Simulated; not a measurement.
Job for the program: U-B3LYP/cc-pVTZ on BN, 2S+1 = 3, a point of a bond scan (R = 3.559 Å).

Input:
```yaml
crystal:
  periodic: [false, false, false]
  atoms:
    - {symbol: B, position_ang: [-0.00000000, -0.00000000, -0.76883392]}
    - {symbol: N, position_ang: [0.00000000, 0.00000000, 2.78976878]}
basis:
  gaussian:
    orbitals: cc-pVTZ
hamiltonian:
  xc: {name: B3LYP}
magnetization: {spin_polarized: true, initial_magnetization: 2}
```

Problem. Give the final energy of this run.

Solution. -79.2692 hartree. Its determinant has ⟨S²⟩ = 2.92, a mixture of spin states.
